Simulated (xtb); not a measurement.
Harmonic IR lines of one isomer of C₄H₆, unscaled. Method: GFN2-xTB in xtb.

wavenumber (cm⁻¹): 737 (m), 950 (m), 1010 (w), 1089 (m), 1366 (m), 1410 (w), 1496 (w), 1766 (m), 2961 (vs), 3007 (s), 3017 (s), 3032 (s), 3219 (m), 3242 (w)

Q: Which structure gives these lines?
A) `C=CC=C`
B) `C=C1CC1`
C) `CC1C=C1`
D) `C1[C@H]2C[C@@H]12`

A: C, `CC1C=C1`
